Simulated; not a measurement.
The input, for the program:

```yaml
crystal:
  periodic: [false, false, false]
  atoms:
    - {symbol: Al, position_ang: [0.222666, -1.112603, 1.203277]}
    - {symbol: P, position_ang: [-0.077334, -1.162603, 0.903277]}
    - {symbol: Ga, position_ang: [-0.000713, 0.098415, -0.972949]}
    - {symbol: H, position_ang: [0.082395, 1.732887, -0.036729]}
basis:
  gaussian: {orbitals: STO-3G, point_charges: [{charge: 1.00, position_ang: [4.246, -0.458, 0.183]}]}
magnetization: {spin_polarized: false, initial_magnetization: 2}
hamiltonian: {pseudopotentials: {relativity: none}}
correlation: {method: fic_mrcisd_q_relaxed, electrons: all, active_space: {window: {electrons: 2, orbitals: 4}, states: [{multiplicity: 3, weights: [1, 0.5, 0.5]}]}}
```

```sh
$ dft run in.yaml --threads 1 --pin off --events-out ev --progress --plain --max-ram 2393MiB
```

Problem. How does this run end?

Solution. Not converged. The input was made wrong on purpose (atoms on top of each other), so the run isn't a sound calculation of what was asked.
```
599 factors; integrals over basis functions are off by at most 4.1e-8 eV
mean field evaluation 1: about -66419.5037 eV, gradient 9.3e1 eV
mean field evaluation 2: about -66420.0369 eV, gradient 9.3e1 eV
mean field evaluation 4: about -66448.0560 eV, gradient 3.5e1 eV
mean field evaluation 8: about -66455.7285 eV, gradient 6.0e0 eV
mean field evaluation 16: about -66459.2186 eV, gradient 3.1e-1 eV
mean field evaluation 32: about -66459.2350 eV, gradient 2.5e-2 eV
mean field evaluation 64: about -66459.2355 eV, gradient 1.2e-1 eV
mean field evaluation 96: about -66452.0838 eV, gradient 2.6e1 eV
mean field evaluation 128: about -66459.2364 eV, gradient 6.3e-3 eV
mean field evaluation 160: about -66459.2365 eV, gradient 2.4e-3 eV
mean field -66459.23650353 eV, -2442.3318938163 hartree, gradient 6.5e-7 eV, S^2 2.000000; 11 other end points of the search recorded, 0 dependent functions left out
reference -66459.23650353 eV, -2442.3318938163 hartree; 31, 29 occupied and 6, 8 virtual orbitals, 599 factors
state -66459.07294705 eV, -2442.3258832266 hartree
state -66456.13444062 eV, -2442.2178951068 hartree
state -66452.91308822 eV, -2442.0995125900 hartree
...
contracted CI cycle 291: correlation 9.04714310 eV, 0.3324763765 hartree, residual 2.62e1 eV
contracted CI cycle 292: correlation -5.47039948 eV, -0.2010334727 hartree, residual 7.69e0 eV
contracted CI cycle 293: correlation 9.04714310 eV, 0.3324763765 hartree, residual 2.62e1 eV
contracted CI cycle 294: correlation -5.47039948 eV, -0.2010334727 hartree, residual 7.69e0 eV
contracted CI cycle 295: correlation 9.04714310 eV, 0.3324763765 hartree, residual 2.62e1 eV
contracted CI cycle 296: correlation -5.47039948 eV, -0.2010334727 hartree, residual 7.69e0 eV
contracted CI cycle 297: correlation 9.04714310 eV, 0.3324763765 hartree, residual 2.62e1 eV
contracted CI cycle 298: correlation -5.47039948 eV, -0.2010334727 hartree, residual 7.69e0 eV
contracted CI cycle 299: correlation 9.04714310 eV, 0.3324763765 hartree, residual 2.62e1 eV
contracted CI cycle 300: correlation -5.47039948 eV, -0.2010334727 hartree, residual 7.69e0 eV
state -66452.91308822 eV, -2442.0995125900 hartree; corrected -66461.63672463 eV, -2442.4201003149 hartree
WARN: the results are in doubt because the state at -66452.91308822 eV, -2442.0995125900 hartree has the weight 0.37 in contracted CI; more orbitals belong in the active space
WARN: the results are in doubt because the states' residual is 7.7e0 eV, above 3.9e-3 eV
Total energy: -66463.27109183 eV, -2442.4801622016 hartree
In doubt: the state at -66452.91308822 eV, -2442.0995125900 hartree has the weight 0.37 in contracted CI; more orbitals belong in the active space
In doubt: the states' residual is 7.7e0 eV, above 3.9e-3 eV
```

Run time: the run behind this (4 atoms in its input) lasted 16 s of wall time on one thread of Arm Neoverse V2. The host was shared, so the time is rough. The program was a development build.
